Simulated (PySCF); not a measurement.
Gas-phase reaction: Al₂O + 2 CH₂ + Al₂H₆ ⇌ Al(CH₃)₂OH + 3 AlH

Energies from PySCF, thermal terms from the rigid-rotor harmonic-oscillator model, ideal gas at 1 bar. † marks an energy on the PBE0/def2-TZVP geometry and frequencies; other levels use their own. 6-31G* has spherical d functions here. Open shells (unrestricted): CH₂ (multiplicity 3); the rest are closed-shell singlets. B3LYP is the form with VWN-RPA correlation. Al₂H₆, Al(CH₃)₂OH: computed as isolated molecules; such fragments, hydroxides, amides, oligomers or adducts are transient or little studied in the gas.

ωB97X-V/def2-TZVP† gives ΔH°(298 K) = -377 kJ.

**Question.** What do PBE/def2-TZVP†, B3LYP/def2-TZVP†, HF/6-31G* give?

**Answer.** PBE/def2-TZVP†: -384 kJ; B3LYP/def2-TZVP†: -369 kJ; HF/6-31G*: -132 kJ. For scale, ΔH°(298 K) is -377 kJ at this level, -383 kJ at ωB97M-V/def2-TZVP†, and runs from -458 to -122 kJ over the 18 levels computed.
